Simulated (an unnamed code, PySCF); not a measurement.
Atom: thallium atom, Tl, net charge 0, doublet state.

Property: ionisation energy (to the singlet state of charge +1; each state is the SCF solution reached for its spin), in eV. Correlated levels leave the core frozen unless marked. UHF or UKS for open shells. Spin-orbit coupling is left out. Frozen are the shells of the preceding noble gas and the d and f shells that filled before the atom's block. Past Kr the def2 sets carry scalar-relativistic core potentials. CBS marks a two-point X^-3 extrapolation of the correlation energy; Hartree-Fock from the larger set. The bracket is a focal-point correction in the basis named.

```
level                                                          program  ionisation energy (eV)  minus last row
-------------------------------------------------------------  -------  ----------------------  --------------
HF/def2-TZVPPD                                                 unnamed                    5.01           -0.26
HF/def2-QZVPPD                                                 unnamed                    5.01           -0.26
SVWN5/def2-TZVPD                                               unnamed                    5.58            0.31
PBE/def2-TZVPD                                                 unnamed                    5.42            0.15
B3LYP/def2-TZVPD                                               unnamed                    5.50            0.23
wB97M-V/def2-TZVPD                                             unnamed                    5.40            0.13
wB97X-V/def2-TZVPD                                             unnamed                    5.34            0.07
B2PLYP/def2-TZVPD                                              unnamed                    5.33            0.06
MP2/def2-SVPD                                                  unnamed                    5.12           -0.15
MP2/def2-TZVPPD                                                unnamed                    5.18           -0.09
RI-MP2/def2-TZVPPD                                             unnamed                    5.18           -0.09
SCS-MP2/def2-SVPD                                              unnamed                    5.10           -0.17
SCS-MP2/def2-QZVPPD                                            unnamed                    5.19           -0.08
CCSD/def2-SVPD                                                 unnamed                    5.17           -0.10
CCSD/def2-TZVPPD                                               unnamed                    5.22           -0.05
CCSD/CBS(def2-TZVPPD,def2-QZVPPD)                              unnamed                    5.25           -0.02
CCSD(T)/def2-TZVPPD                                            unnamed                    5.23           -0.04
RI-MP2/CBS(def2-TZVPPD,def2-QZVPPD)+[CCSD(T)-MP2]/def2-SVPD    unnamed                    5.28            0.01
RI-MP2/CBS(def2-TZVPPD,def2-QZVPPD)+[CCSD(T)-MP2]/def2-TZVPPD  unnamed                    5.28            0.01
RI-MP2/CBS(def2-TZVPPD,def2-QZVPPD)+[CCSD(T)-MP2]/def2-QZVPPD  unnamed                    5.28            0.01
CCSD(T)/CBS(def2-TZVPPD,def2-QZVPPD)                           unnamed                    5.27            0.00
```

For comparison, minus the highest occupied orbital energy (PySCF): 4.23 eV at M06-2X/def2-TZVPD, 5.24 eV at HF/def2-TZVPD, 3.43 eV at PBE0/def2-TZVPD.

The unnamed code is a quantum-chemistry and plane-wave program.
